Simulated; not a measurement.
System: fluoroethane, C2H5F (charge 0, singlet). 
Coordinates optimised at B3LYP-D3(BJ)/def2-TZVP:
```xyz
8

C     -1.1844     0.1694     0.1999
C      0.3080     0.1938     0.4228
F      0.9625    -0.3908    -0.6677
H     -1.5420    -0.8555     0.0936
H     -1.6940     0.6258     1.0516
H     -1.4495     0.7268    -0.6992
H      0.5945    -0.3737     1.3112
H      0.6872     1.2141     0.5156
```

Parts of the frozen-core correlation energy in cc-pVDZ (hartree). Frozen orbitals: 3; correlated occupied orbitals by spin: 10 and 10; virtual: 54 and 54. No spin-orbit coupling. Non-relativistic.

```
term                            value
-------------------------  ----------
reference (HF)             -178.08960
MP2 opposite-spin                 [?]
MP2 same-spin                     [?]
CCSD correlation             -0.51054
(T)                               [?]
T1 diagnostic                   0.009
largest doubles amplitude       0.027
```

Q: Complete the blanks.

A: 
- MP2 opposite-spin, value: -0.36236
- MP2 same-spin, value: -0.11322
- (T), value: -0.01124
